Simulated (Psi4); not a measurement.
# BPH6 (SMILES [BH3-][PH3+]): wB97X/def2-SVPD

Aim: the vertical electron affinity of BPH6 at wB97X/def2-SVPD, from 2 runs. 

The results are computed with Psi4 1.11.

1 further run of the same task is left out (it didn't finish).

**1. The structure to begin with**

The species is BPH6 (8 atoms), meant as a singlet with charge 0. As SMILES, `[BH3-][PH3+]`. The shape is that of a PBE0-D4/def2-TZVP optimisation.

Bond lengths: B1–P2 1.910 Å, B1–H3 1.209 Å, B1–H4 1.209 Å, B1–H5 1.209 Å, P2–H6 1.408 Å, P2–H7 1.409 Å, P2–H8 1.408 Å. Some angles: B1–P2–H6 118.0°, B1–P2–H7 118.1°, B1–P2–H8 118.0°, P2–B1–H3 103.8°, P2–B1–H4 103.8°, P2–B1–H5 103.8°, H6–P2–H7 99.7°, H6–P2–H8 99.7°, H7–P2–H8 99.7°, H3–B1–H4 114.5°.

**2. Energy and gradient at wB97X/def2-SVPD**

Contents of bh6p.xyz:

```xyz
8
BH6P
B     -0.556100     0.227200    -0.914000
P      0.433900    -0.181600     0.667700
H     -1.693400     0.343100    -0.520100
H     -0.367800    -0.730200    -1.628000
H     -0.055500     1.254200    -1.309900
H      0.418800     0.755700     1.718800
H      1.823100    -0.380300     0.547100
H      0.089200    -1.345200     1.382600
```

Contents of run.py:

```python
import psi4

psi4.set_memory(1600000000)
psi4.set_num_threads(1)
psi4.core.set_output_file('output.dat', False)

with open('bh6p.xyz') as f:
    atoms = ''.join(f.readlines()[2:])
m = psi4.geometry('0 1\n' + atoms + 'symmetry c1')

options = {'basis': 'def2-SVPD', 'puream': True, 'e_convergence': 1e-09, 'd_convergence': 1e-08, 'scf_type': 'pk', 'dft_radial_points': 99, 'dft_spherical_points': 590}
psi4.set_options(options)

e, wfn = psi4.gradient('wb97x', return_wfn=True)
psi4.oeprop(wfn, 'WIBERG_LOWDIN_INDICES', 'DIPOLE', 'MULLIKEN_CHARGES', title='WB97X')
print('gradient / Eh bohr^-1')
print(e.np.round(6))
print(f'energy = {wfn.energy():.10f} Eh')
for k, v in sorted(psi4.core.scalar_variables().items()):
    print(f'{k:45s} {v:18.10f}')
```

The run is started by

```
$ python run.py
```

output.dat:

```text
[...]
  Running in c1 symmetry.
[...]
  Nuclear repulsion =   59.544517156228110
[...]
  Multiplicity = 1
[...]
  Nalpha       = 13
  Nbeta        = 13
[...]
    Number of basis functions: 92
[...]
   @RKS iter   1:  -369.54578979992880   -3.29787e-01   3.80621e-03 DIIS/ADIIS
[...]
   @RKS iter  10:  -369.64536588898062   -4.32010e-12   3.36577e-09 DIIS
[...]
  @RKS Final Energy:  -369.64536588898062
   => Energetics <=
    Nuclear Repulsion Energy =             59.5445171562281104
    One-Electron Energy =                -625.8209246180216496
    Two-Electron Energy =                 218.1852669085648984
    DFT Exchange-Correlation Energy =     -21.5542253357520259
    Empirical Dispersion Energy =           0.0000000000000000
    VV10 Nonlocal Energy =                  0.0000000000000000
    Total Energy =                       -369.6453658889806206
[...]
  -Total Gradient:
     Atom            X                  Y                   Z
    ------   -----------------  -----------------  -----------------
       1        0.000694790772    -0.000317405176     0.001108326906
       2       -0.002449471675     0.001049658127    -0.003881090649
       3        0.004345225522    -0.000513656608    -0.001057850764
       4       -0.000459918354     0.003391138158     0.002955688725
       5       -0.001576824442    -0.003808176294     0.001798207961
       6        0.000389167285    -0.001741110371    -0.001197786882
       7       -0.001941195249     0.000177553428     0.000795147162
       8        0.000945257107     0.001785459688    -0.000605539295
[...]
 Multipole Moments:
 ------------------------------------------------------------------------------------
     Multipole            Electronic (a.u.)      Nuclear  (a.u.)        Total (a.u.)
 ------------------------------------------------------------------------------------
 L = 1.  Multiply by 2.5417464519 to convert [e a0] to [Debye]
 Dipole X            :          1.1173522           -0.2562415            0.8611107
 Dipole Y            :         -0.4617553            0.1061634           -0.3555919
 Dipole Z            :          1.7842038           -0.4084037            1.3758001
 Magnitude           :                                                    1.6615604
[...]
  Mulliken Charges: (a.u.)
   Center  Symbol    Alpha    Beta     Spin     Total
       1     B     3.11836  3.11836  0.00000 -1.23672
       2     P     7.67753  7.67753  0.00000 -0.35505
       3     H     0.35274  0.35274  0.00000  0.29452
       4     H     0.35270  0.35270  0.00000  0.29461
       5     H     0.35274  0.35274  0.00000  0.29451
       6     H     0.38199  0.38199  0.00000  0.23601
       7     H     0.38197  0.38197  0.00000  0.23607
       8     H     0.38197  0.38197  0.00000  0.23605
   Total alpha = 13.00000, Total beta = 13.00000, Total charge = -0.00000
[...]
```

Standard output:

```text
gradient / Eh bohr^-1
[[ 0.000695 -0.000317  0.001108]
 [-0.002449  0.00105  -0.003881]
 [ 0.004345 -0.000514 -0.001058]
 [-0.00046   0.003391  0.002956]
 [-0.001577 -0.003808  0.001798]
 [ 0.000389 -0.001741 -0.001198]
 [-0.001941  0.000178  0.000795]
 [ 0.000945  0.001785 -0.000606]]
energy = -369.6453658890 Eh
CURRENT ENERGY                                   -369.6453658890
CURRENT REFERENCE ENERGY                         -369.6453658890
DD SOLVATION ENERGY                                 0.0000000000
DFT FUNCTIONAL TOTAL ENERGY                      -369.6453658890
DFT TOTAL ENERGY                                 -369.6453658890
DFT VV10 ENERGY                                     0.0000000000
DFT XC ENERGY                                     -21.5542253358
GRID ELECTRONS ALPHA                               13.0000000148
GRID ELECTRONS BETA                                13.0000000148
GRID ELECTRONS TOTAL                               26.0000000296
NUCLEAR REPULSION ENERGY                           59.5445171562
ONE-ELECTRON ENERGY                              -625.8209246180
PCM POLARIZATION ENERGY                             0.0000000000
PE ENERGY                                           0.0000000000
SCF ITERATION ENERGY                             -369.6453658890
SCF ITERATIONS                                     10.0000000000
SCF TOTAL ENERGY                                 -369.6453658890
TWO-ELECTRON ENERGY                               218.1852669086
XC GRID RADIAL POINTS                              99.0000000000
XC GRID SPHERICAL POINTS                          590.0000000000
XC GRID TOTAL POINTS                           447216.0000000000
```

Wall time 39 s (1 thread of Intel Xeon Platinum 8259CL at 2.50GHz (Skylake/Cascade Lake), shared host); peak memory 1 GiB.

**3. The doublet anion, same level**

Contents of bh6p.py:

```python
import psi4

psi4.set_memory(1600000000)
psi4.set_num_threads(1)
psi4.set_output_file('psi4.out', False)

geom = psi4.geometry("""
-1 2
B     -0.556100     0.227200    -0.914000
P      0.433900    -0.181600     0.667700
H     -1.693400     0.343100    -0.520100
H     -0.367800    -0.730200    -1.628000
H     -0.055500     1.254200    -1.309900
H      0.418800     0.755700     1.718800
H      1.823100    -0.380300     0.547100
H      0.089200    -1.345200     1.382600
symmetry c1
no_reorient
no_com
""")

psi4.set_options({
    'reference': 'uks',
    'puream': True,
    'e_convergence': 1e-09,
    'd_convergence': 1e-08,
    'scf_type': 'pk',
    'dft_radial_points': 99,
    'dft_spherical_points': 590,
    'maxiter': 100,
})

energy_value, wavefunction = psi4.gradient("wb97x/def2-SVPD", return_wfn=True)
psi4.oeprop(wavefunction, "MULLIKEN_CHARGES", "LOWDIN_CHARGES", "MAYER_INDICES")
print('gradient / Eh bohr^-1')
print(energy_value.np.round(6))
print(f'energy = {wavefunction.energy():.10f} Eh')
```

The run is started by

```
$ python bh6p.py
```

psi4.out, cut to the lines that bear on the results:

```text
[...]
  Running in c1 symmetry.
[...]
  Nuclear repulsion =   59.544517156228117
[...]
  Multiplicity = 2
[...]
  Nalpha       = 14
  Nbeta        = 13
[...]
    Number of basis functions: 92
[...]
   @UKS iter   1:  -369.32808680687970   -1.12084e-01   5.42574e-03 DIIS/ADIIS
[...]
   @UKS iter  17:  -369.57959867774690   -3.33102e-11   9.35661e-09 DIIS
[...]
   @S^2 Observed:                7.508144927E-01
[...]
  @UKS Final Energy:  -369.57959867774690
   => Energetics <=
    Nuclear Repulsion Energy =             59.5445171562281175
    One-Electron Energy =                -630.4844140746313315
    Two-Electron Energy =                 222.9469581892048211
    DFT Exchange-Correlation Energy =     -21.5866599485485509
    Empirical Dispersion Energy =           0.0000000000000000
    VV10 Nonlocal Energy =                  0.0000000000000000
    Total Energy =                       -369.5795986777469579
[...]
 Multipole Moments:
 ------------------------------------------------------------------------------------
     Multipole            Electronic (a.u.)      Nuclear  (a.u.)        Total (a.u.)
 ------------------------------------------------------------------------------------
 L = 1.  Multiply by 2.5417464519 to convert [e a0] to [Debye]
 Dipole X            :         -7.2860774            7.4500563            0.1639789
 Dipole Y            :          3.1319367           -3.1949600           -0.0630233
 Dipole Z            :        -10.3400894           10.6504964            0.3104071
 Magnitude           :                                                    0.3566701
[...]
  -Total Gradient:
     Atom            X                  Y                   Z
    ------   -----------------  -----------------  -----------------
       1       -0.001661190574     0.000656887848    -0.002653931271
       2        0.000236344617    -0.000055508076     0.000427025546
       3        0.005535515194    -0.001079338064     0.001302737699
       4        0.001006035050     0.002602549431     0.005085626433
       5       -0.000046215219    -0.004184506184     0.003994374123
       6        0.002761232912    -0.012794698452    -0.009039104205
       7       -0.014750544546     0.001414531801     0.005628538226
       8        0.006881245646     0.013457198981    -0.004805296861
[...]
  Mulliken Charges: (a.u.)
   Center  Symbol    Alpha    Beta     Spin     Total
       1     B     3.16270  3.40582 -0.24312 -1.56852
[...]
```

Standard output:

```text
gradient / Eh bohr^-1
[[-1.6610e-03  6.5700e-04 -2.6540e-03]
 [ 2.3600e-04 -5.6000e-05  4.2700e-04]
 [ 5.5360e-03 -1.0790e-03  1.3030e-03]
 [ 1.0060e-03  2.6030e-03  5.0860e-03]
 [-4.6000e-05 -4.1850e-03  3.9940e-03]
 [ 2.7610e-03 -1.2795e-02 -9.0390e-03]
 [-1.4751e-02  1.4150e-03  5.6290e-03]
 [ 6.8810e-03  1.3457e-02 -4.8050e-03]]
energy = -369.5795986777 Eh
```

It took 73 s on 1 thread of Intel Xeon Platinum 8259CL at 2.50GHz (Skylake/Cascade Lake), shared host; peak memory 1 GiB.

**4. Outcome**

Level: wB97X/def2-SVPD.

| quantity | value |
| --- | --- |
| singlet BPH6: total energy | -369.64537 Eh |
| singlet BPH6: dipole moment | 4.22 D |
| singlet BPH6: HOMO energy | -11.02 eV |
| singlet BPH6: LUMO energy | 1.96 eV |
| singlet BPH6: HOMO–LUMO gap | 12.98 eV |
| singlet BPH6: largest force on an atom | 0.242 eV/Å |
| doublet anion: total energy | -369.57960 Eh |
| doublet anion: HOMO energy (highest over α and β) | 1.72 eV |
| doublet anion: LUMO energy (lowest over α and β) | 5.75 eV |
| doublet anion: ⟨S²⟩ | 0.751 |
| doublet anion: largest force on an atom | 0.818 eV/Å |
| vertical electron affinity (to the doublet anion) | -1.790 eV |

What this shows: The anion lies 1.79 eV (41 kcal/mol) above the neutral: the electron isn't bound at this level, and such a value depends on the basis. Mulliken charges (doublet anion) run from -1.57 on B1 to +0.34 on H7; in a basis this large or diffuse they mean little. The HOMO (doublet anion) lies at positive energy, 1.72 eV; only total energies tell whether the electron is bound.
